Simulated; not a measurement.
Input file:

```yaml
crystal:
  periodic: [false, false, false]
  atoms:
    - {symbol: Al, position_ang: [0.000000, 0.000000, 0.000000]}
    - {symbol: C, position_ang: [0.000000, 0.000000, 1.807000]}
basis:
  gaussian: {orbitals: 6-31G}
magnetization: {spin_polarized: false, initial_magnetization: 3}
hamiltonian: {xc: r2scan}
correlation: {active_space: {window: {electrons: 5, orbitals: 5}}}
```

```sh
$ dft run in.yaml --threads 1 --pin off --events-out ev --progress --plain --max-ram 2393MiB
```

**Question.** One thing in this input was set wrong on purpose, beside settings that are merely unusual. What is the gravest fault, and what does the program do?

**Answer.** Active space on a functional. How the run ends: refused.
```
Error: invalid value for `correlation.active_space`: it starts from restricted Hartree–Fock orbitals; set hamiltonian.xc: hf without magnetization.spin_polarized
```

The run behind this (2 atoms in its input) lasted 0.03 s of wall time on one thread of Arm Neoverse V1. The host was shared with other jobs. The program was a development build.
